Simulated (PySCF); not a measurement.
Gas-phase reaction: 3 ethylsilane + CH3COOH = SiH4 + 4 C2H6 + Si2O2

Method: PySCF energies plus ideal-gas RRHO corrections (1 bar). † marks an energy on the PBE0/def2-TZVP geometry and frequencies; other levels use their own. MP2 and CCSD(T) freeze the core. 6-31G* has spherical d functions here. All species are closed-shell singlets. B3LYP is the form with VWN-RPA correlation. Si2O2: computed as isolated molecules; such fragments, hydroxides, amides, oligomers or adducts are transient or little studied in the gas. MP2 isn't extrapolated to the basis-set limit; its ΔH°(298 K) is -111.5 kJ in def2-SVP and -175.1 kJ in def2-TZVPP. CCSD(T) isn't extrapolated to the basis-set limit; its ΔH°(298 K) is -120.5 kJ in def2-SVP and -178.3 kJ in def2-TZVPP. The harmonic model lacks anharmonicity and excited electronic states, which grow with temperature; levels with a mode under 35 cm⁻¹ are left out. Internal rotation in ethylsilane, CH3COOH, C2H6 is treated as a harmonic vibration of one conformer, which makes the entropy rough.

| level | ΔE electronic, kJ | ΔH°(298 K), kJ | ΔS°(298 K), J/K | ΔG°(800 K), kJ |
|---|---|---|---|---|
| B3LYP/6-31G* | -206 | -182 | 205 | -336 |
| B3LYP/def2-TZVP† | -221 | -197 | 204 | -350 |
| CCSD(T)/def2-TZVPP† | -202 | -178 | 204 | -331 |
| HF/def2-TZVP† | -210 | -186 | 204 | -338 |
| MP2/def2-TZVPP† | -199 | -175 | 204 | -328 |
| PBE/def2-TZVP† | -179 | -155 | 204 | -308 |
| PBE0/def2-QZVP† | -175 | -152 | 204 | -304 |
| r2SCAN/def2-TZVP† | -161 | -137 | 204 | -290 |
| ωB97M-V/def2-TZVP† | -208 | -184 | 204 | -337 |
ΔH° is lowest at B3LYP/def2-TZVP† and highest at r2SCAN/def2-TZVP†. No reference value is set beside these.
